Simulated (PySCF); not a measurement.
Protons, H atoms and electrons added to or taken from c1ccsc1. All species are isolated molecules in the gas phase. One relaxed conformer stands for each flexible species; it need not be the lowest. Strings in code marks are SMILES.

The brightest of the four lowest singlets (TDA) from two functionals at the same geometries (B3LYP-D3(BJ)/def2-TZVP), both in PySCF: PBE-D3(BJ)/def2-TZVP and TPSSh-D3(BJ)/def2-TZVP. Excitations are Tamm–Dancoff values on a coarser integration grid. The basis has no diffuse functions, so Rydberg states are missing or too high.

```csv
species,PBE-D3(BJ)/def2-TZVP (eV)
neutral parent (`c1ccsc1`),6.01
proton added at C1 (`C1C=CS[CH+]1` (not the most basic site)),4.16
proton added at C3 (`C1=CSC[CH+]1`),4.92
proton added at S4 (`c1cc[sH+]c1` (not the most basic site)),6.41
```

Question: What does TPSSh-D3(BJ)/def2-TZVP give for each?

Answer: 
- neutral parent (`c1ccsc1`): 6.09
- proton added at C1 (`C1C=CS[CH+]1` (not the most basic site)): 4.25
- proton added at C3 (`C1=CSC[CH+]1`): 4.94
- proton added at S4 (`c1cc[sH+]c1` (not the most basic site)): 6.68
Over these rows, drawn at random from the members with no instability flagged (it was tested for open shells, ions and some series alone), PBE minus TPSSh-D3(BJ): mean -0.12 eV, from -0.27 eV to -0.02 eV.
